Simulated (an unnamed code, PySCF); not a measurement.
Wanted: the gas-phase enthalpy of formation of C/C=C(\C)CC at 298 K. Reaction (SMILES): C/C=C(\C)CC + 4 C (CH4) → C=C (C2H4) + 4 CC (C2H6); bond separation energy.

Geometries: B3LYP-D3(BJ)/def2-TZVP minima from the unnamed code, one conformer each, not searched for the lowest. Correlated levels leave the core frozen unless marked. Open shells are spin-unrestricted. Spin-orbit coupling is left out. No relativistic terms. CBS(X,Y): correlation extrapolated as X^-3; Hartree-Fock from the larger set. [CCSD(T)-MP2]/basis is that difference in the basis named. Thermal terms are rigid-rotor harmonic-oscillator values from B3LYP-D3(BJ) frequencies (PySCF) at 298.15 K and 1 atm. 1 Eh = 627.5095 kcal/mol. PBE is always shown; the other two functionals were drawn at random. The atomisation route leaves out scalar relativity and anharmonic zero-point terms, the atoms' spin-orbit terms, and in the frozen-core level the core correlation. Atomic data: G2/97 table in ASE.

Tabulated enthalpies of formation of the partners: C (CH4) -17.8 kcal/mol, ATcT 1.112; C=C (C2H4) 12.6 kcal/mol, ATcT 1.112; CC (C2H6) -20.0 kcal/mol, ATcT 1.112. G2/97 and CRC values are older and not checked against later work.

| level | computed ΔH of the reaction (kcal/mol) | ΔHf by atomisation and measured atoms (kcal/mol) |
|---|---|---|
| PBE/def2-TZVPD (unnamed code) | 15.7 | -36.3 |
| r2SCAN-D4/def2-TZVPD (unnamed code + dftd4) | 18.5 | -14.3 |
| wB97M-V/def2-TZVPD (unnamed code) | 16.6 | -13.4 |
| RI-MP2/CBS(cc-pVTZ,cc-pVQZ)+[CCSD(T)-MP2]/cc-pVTZ (unnamed code) | 17.0 | -11.8 |

### Question
Derive ΔHf from the reaction at each level, and compare how far the levels part by the two routes.

### Answer

The partners sum to 3.8 kcal/mol (products minus other reactants), so ΔHf = (3.8 - ΔH):
- PBE/def2-TZVPD: -11.9; errors +3.2 by the reaction, -21.2 by atomisation
- r2SCAN-D4/def2-TZVPD: -14.7; errors +0.4 by the reaction, +0.8 by atomisation
- wB97M-V/def2-TZVPD: -12.8; errors +2.3 by the reaction, +1.7 by atomisation
- RI-MP2/CBS(cc-pVTZ,cc-pVQZ)+[CCSD(T)-MP2]/cc-pVTZ: -13.2; errors +1.9 by the reaction, +3.3 by atomisation
All levels span 2.8 kcal/mol by the reaction and 24.5 by atomisation; without PBE they span 1.9 and 2.5. The errors are against the measured -15.1 kcal/mol (CRC Handbook).
